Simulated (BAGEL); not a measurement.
# HF/aug-cc-pVTZ (density fitting with qzvpp-jkfit) run of NaCl (SMILES [Na][Cl])

Aim: the vertical electron affinity of NaCl at HF/aug-cc-pVTZ (density fitting with qzvpp-jkfit), from 2 runs. 

The calculation is run with BAGEL 1.2.2.

3 further runs of the same task are left out: 3 set aside as unsound or not needed. Runs told in other sessions of the task aren't counted.

**1. The system as given**

The species is NaCl (2 atoms), meant as a singlet with charge 0. SMILES: `[Na][Cl]`. Geometry: relaxed at PBE0-D4/def2-TZVP.

Bond lengths: Na1–Cl2 2.358 Å.

**2. A single-point energy at HF/aug-cc-pVTZ (density fitting with qzvpp-jkfit)**

job.json

```json
{ "bagel": [

{
  "title": "molecule",
  "basis": "aug-cc-pvtz.json",
  "df_basis": "qzvpp-jkfit",
  "angstrom": true,
  "geometry": [
    { "atom": "Na", "xyz": [      -0.989600,       0.304100,      -0.517000 ] },
    { "atom": "Cl", "xyz": [       1.019100,      -0.364200,       0.521000 ] }
  ]
},

{
  "title": "hf"
},

{
  "title": "print",
  "file": "orbitals.molden",
  "orbitals": true
}

]}
```

The basis set aug-cc-pVTZ is read from a file made from the Basis Set Exchange's data (not shown).

On the command line:

```sh
$ BAGEL_NUM_THREADS=1 BAGEL job.json > job.out
```

The log of the run:

```text
* using 1 threads per process

  ===============================================================
  ===============================================================

  *** Geometry ***

  { "atom" : "Na", "xyz" : [     -1.870073,      0.574666,     -0.976988 ] },
  { "atom" : "Cl", "xyz" : [      1.925820,     -0.688238,      0.984547 ] },

  Number of auxiliary basis functions:      240

  Since a DF basis is specified, we compute 2- and 3-index integrals:
    o Being stored without compression. Storage requirement is 0.019 GB

  Number of basis functions:      100
  Number of electrons      :       28

    * METHOD: MOLECULE                             0.13

  *** RHF ***

  === Nuclear Repulsion ===
    41.9707342653

      * DIIS with orbital gradients will be used.

  === RHF iteration (aug-cc-pvtz.json) ===
      0       -621.39370036          0.01003929           0.03
      1       -621.44643076          0.00380742           0.03
      2       -621.45464114          0.00026665           0.03
      3       -621.45469016          0.00006698           0.03
      4       -621.45469335          0.00001584           0.03
      5       -621.45469361          0.00000453           0.03
      6       -621.45469364          0.00000055           0.03
      7       -621.45469364          0.00000016           0.03
      8       -621.45469364          0.00000005           0.03
      9       -621.45469364          0.00000001           0.03
     10       -621.45469364          0.00000000           0.03
    * SCF iteration converged.

    * Permanent dipole moment:
           (    3.122015,    -1.038703,     1.613308) a.u.

    * METHOD: HF                                   0.46

    * METHOD: PRINT                                0.03

  ===============================================================
```

Run time: 0.76 s. Hardware: 1 thread of Arm Neoverse N1, shared host.

**3. The doublet anion**

job.json

```json
{ "bagel": [

{
  "title": "molecule",
  "basis": "aug-cc-pvtz.json",
  "df_basis": "qzvpp-jkfit",
  "angstrom": true,
  "geometry": [
    { "atom": "Na", "xyz": [   -0.989600,    0.304100,   -0.517000 ] },
    { "atom": "Cl", "xyz": [    1.019100,   -0.364200,    0.521000 ] }
  ]
},
{ "title": "uhf", "charge": -1, "nopen": 1 },
{ "title": "print", "file": "orbitals.molden", "orbitals": true }

]}
```

The basis set aug-cc-pVTZ is read from a file made from the Basis Set Exchange's data (not shown).

On the command line:

```sh
$ BAGEL_NUM_THREADS=1 BAGEL job.json > job.out
```

The log of the run:

```text
* using 1 threads per process

  ===============================================================
  ===============================================================

  *** Geometry ***

  { "atom" : "Na", "xyz" : [     -1.870073,      0.574666,     -0.976988 ] },
  { "atom" : "Cl", "xyz" : [      1.925820,     -0.688238,      0.984547 ] },

  Number of auxiliary basis functions:      240

  Since a DF basis is specified, we compute 2- and 3-index integrals:
    o Being stored without compression. Storage requirement is 0.019 GB

  Number of basis functions:      100
  Number of electrons      :       28

    * METHOD: MOLECULE                             0.13

  *** Open-shell HF ***

  === Nuclear Repulsion ===
    41.9707342653

      * DIIS with orbital gradients will be used.

  === UHF iteration (aug-cc-pvtz.json) ===
      0       -621.38878822          0.02108276           0.06
      1       -621.46075509          0.00886213           0.07
      2       -621.47303463          0.00335160           0.07
      3       -621.47560288          0.00076028           0.07
      4       -621.47659681          0.00023766           0.07
      5       -621.47671374          0.00010150           0.07
      6       -621.47675981          0.00002707           0.07
      7       -621.47676445          0.00001252           0.07
      8       -621.47676604          0.00000515           0.07
      9       -621.47676629          0.00000176           0.07
     10       -621.47676631          0.00000057           0.07
     11       -621.47676631          0.00000019           0.07
     12       -621.47676631          0.00000007           0.07
     13       -621.47676631          0.00000001           0.07
     14       -621.47676631          0.00000001           0.07
    * SCF iteration converged.

    * S^2 (UHF) is 0.7501

    * Permanent dipole moment:
           (   -2.121086,     0.705691,    -1.096076) a.u.

    * METHOD: UHF                                  1.15

    * METHOD: PRINT                                0.03

  ===============================================================
```

Wall time 1.5 s (1 thread of Arm Neoverse N1, shared host).

**4. What came out**

Level: HF/aug-cc-pVTZ (density fitting with qzvpp-jkfit).

| quantity | value |
| --- | --- |
| singlet NaCl: total energy | -621.45469 Eh |
| singlet NaCl: dipole moment | 9.31 D |
| singlet NaCl: HOMO energy | -9.62 eV |
| singlet NaCl: LUMO energy | -0.55 eV |
| singlet NaCl: HOMO–LUMO gap | 9.07 eV |
| doublet anion: total energy | -621.47677 Eh |
| doublet anion: ⟨S²⟩ | 0.750 |
| vertical electron affinity (to the doublet anion) | 0.601 eV |

What this shows: At fixed nuclei the extra electron is bound by 0.60 eV (58.0 kJ/mol).
